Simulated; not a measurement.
The input, for the program:

```yaml
crystal:
  periodic: [false, false, false]
  atoms:
    - {symbol: B, position_ang: [0.000000, 0.000000, 0.925727]}
    - {symbol: Be, position_ang: [0.000000, 0.000000, -1.183273]}
    - {symbol: H, position_ang: [0.000000, 1.003181, 1.587583]}
    - {symbol: H, position_ang: [0.000000, -1.003180, 1.587583]}
    - {symbol: H, position_ang: [0.000000, 0.000000, -2.524502]}
basis:
  gaussian: {orbitals: cc-pVDZ}
correlation: {method: sc_nevpt2, electrons: outside_noble_gas, active_space: {window: {electrons: 4, orbitals: 2}}}
scf: {lower_state_search: off}
output: {forces: true}
```

```sh
$ dft run in.yaml --threads 1 --pin off --events-out ev --progress --plain --max-ram 2393MiB
```

The program prints:

```
these checks for a lower state are left out or cut short: stability, starts, cluster_reference, orbital_swaps, neighbouring_geometries, increment
390 factors; integrals over basis functions are off by at most 1.4e-3 eV
mean field evaluation 1: about -1114.6064 eV, gradient 1.2e1 eV
mean field evaluation 2: about -1114.6358 eV, gradient 1.2e1 eV
mean field evaluation 4: about -1115.4939 eV, gradient 2.7e-1 eV
mean field evaluation 8: about -1115.4933 eV, gradient 1.0e-3 eV
mean field -1115.49325570 eV, -40.9936210385 hartree, gradient 1.2e-6 eV, S^2 0.000000; 0 other end points of the search recorded, 0 dependent functions left out
reference -1115.49325570 eV, -40.9936210385 hartree; 6, 6 occupied and 37, 37 virtual orbitals, 390 factors
state -1115.49325570 eV, -40.9936210385 hartree
state -1115.49325570 eV, -40.9936210385 hartree; corrected -1118.56851750 eV, -41.1066348251 hartree
WARN: 2 active orbitals are nearly empty or full. The corrections depend on them more than the energy does, and are more stable in an active space without them
the calculation of the forces begins
Error: an active orbital is full or empty, and SC-NEVPT2 has no forces then: leave it out of the active space
```

The run gave no result to rely on (stopped by an error).

Ran on 1 thread of Arm Neoverse V1, shared host: 0.21 s wall, 0.16 GiB peak host memory.
